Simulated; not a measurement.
## H6N2Si, SMILES N[SiH2]N: a rigid scan of one bond length

Computed with an electronic-structure code through its Python package.

The script, `h6n2si.py`:
```python
# -*- coding: utf-8 -*-
'''Potential curve of H6N2Si along one bond.'''

import dft as az
from ase import Atoms
import numpy as np

atoms = Atoms(['N', 'Si', 'N', 'H', 'H', 'H', 'H', 'H', 'H'], positions=[
    (-0.7628, -0.0937, -0.8587),
    (0.4575, 0.5272, 0.0647),
    (0.2596, -0.5751, 1.3026),
    (-0.4072, -0.8259, -1.4241),
    (-1.0634, 0.658, -1.5662),
    (0.1489, 1.907, 0.5206),
    (1.7398, 0.3172, -0.669),
    (0.3747, -1.4939, 0.9171),
    (-0.6585, -0.4672, 1.6958),
])
molecule = az.Crystal.molecule_from_ase(atoms)

symbols = [site.symbol for site in molecule.cartesian_sites]
start = np.array([site.position_ang for site in molecule.cartesian_sites])
axis = (start[2] - start[1]) / np.linalg.norm(start[2] - start[1])
moving = [2, 7, 8]
lengths, energies = [1.42, 1.54, 1.67, 1.84, 2.09, 2.5, 3.0, 3.67], []
for length in lengths:
    xyz = start.copy()
    xyz[moving] += (length - np.linalg.norm(start[2] - start[1])) * axis
    point = az.Crystal.molecule()
    for symbol, place in zip(symbols, xyz):
        point = point.atom(symbol, place.tolist())
    job = point.calculation()
    job = job.basis(gaussian='def2-SVP')
    job = job.functional('CAM-B3LYP')
    rep = job.run().report
    energies.append(rep['free_energy_ev'])
    print(f'r = {length:6.3f} A  E = {energies[-1]:.5f} eV  <S^2> = {abs(rep["mean_field"]["state"]["spin_squared"]):.3f}')

print('energy above the lowest point (eV):', [round(e - min(energies), 3) for e in energies])
```

```console
$ python h6n2si.py
r =  1.420 A  E = -10946.82276 eV  <S^2> = 0.000
r =  1.540 A  E = -10948.64275 eV  <S^2> = 0.000
r =  1.670 A  E = -10949.45694 eV  <S^2> = 0.000
r =  1.840 A  E = -10949.54944 eV  <S^2> = 0.000
r =  2.090 A  E = -10948.82566 eV  <S^2> = 0.000
r =  2.500 A  E = -10947.18974 eV  <S^2> = 0.000
r =  3.000 A  E = -10945.57585 eV  <S^2> = 0.000
r =  3.670 A  E = -10944.19952 eV  <S^2> = 0.000
energy above the lowest point (eV): [2.727, 0.907, 0.093, 0.0, 0.724, 2.36, 3.974, 5.35]
```

Reading the output:
- Total energies depend on the basis set; only differences at equal settings carry meaning.
- The rest of the molecule is held rigid at a force-field or estimated start geometry, and the basis set is modest; single-reference methods fail as a bond breaks.
- The orbitals are restricted, so S² is zero by construction.
- Toward dissociation an unrestricted state can lie under the restricted one, by tenths of an eV for polar bonds under a functional and by 1 to 2 eV or more for others.
- It ran for 13 s on 1 thread of Arm Neoverse V2, with other jobs on the host, peak memory 0.22 GiB.
